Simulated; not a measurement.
The input, for the program:

```yaml
crystal:
  periodic: [false, false, false]
  atoms:
    - {symbol: B, position_ang: [0.000000, 0.000000, 0.157621]}
    - {symbol: C, position_ang: [0.000000, 0.000000, -1.492379]}
    - {symbol: H, position_ang: [0.000000, 0.000000, 1.334757]}
basis:
  gaussian: {orbitals: cc-pVDZ}
correlation: {method: sc_nevpt2, electrons: outside_noble_gas, active_space: {window: {electrons: 2, orbitals: 2}, states: [{multiplicity: 1, irrep: E1u, weights: [1]}]}}
scf: {lower_state_search: off}
```

```sh
$ dft run in.yaml --threads 1 --pin off --events-out ev --progress --plain --max-ram 2393MiB
```

(1) One thing in this input was set wrong on purpose, beside settings that are merely unusual. What is the gravest fault, and what does the program do?

## Answers

(1) Irrep not in the group. How the run ends: stopped by an error.
```
these checks for a lower state are left out or cut short: stability, starts, cluster_reference, orbital_swaps, neighbouring_geometries, increment
579 factors; integrals over basis functions are off by at most 1.1e-7 eV
mean field evaluation 1: about -1710.1808 eV, gradient 1.2e1 eV
mean field evaluation 2: about -1710.1813 eV, gradient 1.2e1 eV
mean field evaluation 4: about -1710.9469 eV, gradient 2.2e0 eV
mean field evaluation 8: about -1710.9845 eV, gradient 8.2e-2 eV
mean field -1710.98452710 eV, -62.8775216240 hartree, gradient 1.2e-6 eV, S^2 0.000000; 0 other end points of the search recorded, 0 dependent functions left out
reference -1710.98452710 eV, -62.8775216240 hartree; 6, 6 occupied and 27, 27 virtual orbitals, 579 factors
Error: the irrep E1u is not accepted for these orbitals, which take A1, B1, B2, A2, or 1 to 4
```

Cost: the run behind this (3 atoms in its input) lasted 0.15 s of wall time on one thread of Arm Neoverse V1. The host was shared, so the time is rough. The program was a development build.
